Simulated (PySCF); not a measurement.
## Calibrating a computed gas-phase basicity (−ΔG)

Level of theory: ωB97X-D3(BJ)/def2-TZVP single points in PySCF, grid level 2; every species was optimised with PBE0-D3(BJ)/def2-SVP. Thermal corrections: PBE0-D3(BJ)/def2-SVP frequencies, unscaled, ideal gas at 298.15 K and 1 bar, quasi-RRHO entropy.

```json
{"molecule": "methoxyacetonitrile, `COCC#N` (C3H5NO)", "computed / kJ/mol": "754", "measured / kJ/mol": "727"}
{"molecule": "formamide, `NC=O` (CH3NO)", "computed / kJ/mol": "796", "measured / kJ/mol": "791"}
{"molecule": "`CCC(N)=O` (C3H7NO)", "computed / kJ/mol": "852", "measured / kJ/mol": "845"}
{"molecule": "`c1cocn1` (C3H3NO)", "computed / kJ/mol": "857", "measured / kJ/mol": "?"}
{"molecule": "N,N-dimethylformamide, `CN(C)C=O` (C3H7NO)", "computed / kJ/mol": "860", "measured / kJ/mol": "857"}
{"molecule": "thiazole, `c1cscn1` (C3H3NS)", "computed / kJ/mol": "884", "measured / kJ/mol": "872"}
```

Question: Fit a straight line to the complete rows and predict the measured value of oxazole, `c1cocn1` (C3H3NO).

Answer: measured = -105.8 + 1.115·computed (5 points, rms 7 kJ/mol, correlation 0.992). At 857 this gives 850 kJ/mol; the measured value is 844 kJ/mol, so the fit is off by 6.

Measured values: NIST Chemistry WebBook, evaluated or the median of agreeing entries.

methoxyacetonitrile: the gap is larger than usual, and may come from another state, site, conformer or species, from the functional or basis, or from an outlying measurement.

(oxazole) Hardware: 1 thread of Arm Neoverse V1, shared with other jobs. Command: `OMP_NUM_THREADS=1 python redox_run.py task.json out`. Structures, frequencies and single points: 4.7 min.
